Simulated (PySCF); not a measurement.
Compound: 5-methyl-isothiazole, C4H5NS.
Geometry (GFN2-xTB, Å), atoms numbered from 1 in this order:
```
atom  x, y, z in Å
C1    -1.693    0.415    0.298
C2    -0.230    0.181    0.222
C3     0.490   -0.531   -0.697
C4     1.863   -0.492   -0.385
N5     2.192    0.189    0.678
S6     0.871    0.834    1.386
H7    -2.095    0.031    1.235
H8    -1.912    1.481    0.254
H9    -2.195   -0.083   -0.529
H10    0.070   -1.050   -1.538
H11    2.643   -0.972   -0.951
```

Level of theory: PySCF 2.14.0, density-fitted response routines, TDDFT B3LYP/def2-SVPD, vertical, gas phase, core orbitals frozen in the response.

Transition dipole moments from the ground state, in atomic units and in the frame of the coordinates above (overall signs are arbitrary), for the states with f of 0.002 or more among the lowest 6:

| state | E (eV) | μx | μy | μz |
| --- | --- | --- | --- | --- |
| S1 | 5.441 | -0.014 | -0.114 | 0.079 |
| S2 | 5.679 | -0.042 | -0.479 | -0.713 |
| S3 | 5.809 | 0.793 | -0.150 | -0.076 |
| S6 | 6.740 | -0.164 | 0.088 | 0.098 |

**Question.** What oscillator strength does each state have?

**Answer.** f = (2/3) ΔE |μ|² with ΔE in hartree (27.2114 eV).

```
state  |μ|² (au)  |μ| (D)      f
   S1      0.019     0.35  0.003
   S2      0.739     2.19  0.103
   S3      0.658     2.06  0.094
   S6      0.044     0.53  0.007
```

**Question.** Label these states by symmetry in Cs.

**Answer.** The ground state is totally symmetric, so the direction of μ fixes the label. Polarised normal to the mirror plane, so A″: S1. Polarised in the mirror plane, so A′: S2, S3 and S6.

**Question.** Which bond between heavy atoms lies closest to the direction of the S2 transition dipole?

**Answer.** C4–N5, at 12° from it; next C2–C3 at 35°.

**Question.** What angle do the transition dipoles of S2 and S3 make?

**Answer.** |cos θ| = |μa·μb| / (|μa| |μb|) = 0.13, so θ ≈ 82° (taken between 0 and 90°, since the signs are arbitrary).

**Question.** How is the summed strength of these states shared among x, y and z?

**Answer.** (2/3) Σ ΔE μα² gives 0.094 for x, 0.038 for y and 0.074 for z, 0.206 in all.

**Question.** What peak molar absorption coefficient would the strongest computed level give as a lone Gaussian band 0.3 eV wide at half height?

**Answer.** ε(max) = 2.175×10⁸ f / FWHM, with the width in cm⁻¹. S2: 2.175×10⁸ × 0.1029 / 2420 ≈ 9200 L mol⁻¹ cm⁻¹.

The TDDFT B3LYP/def2-SVPD run behind this (11 atoms in its input) took 16 s on one thread (processor not recorded).
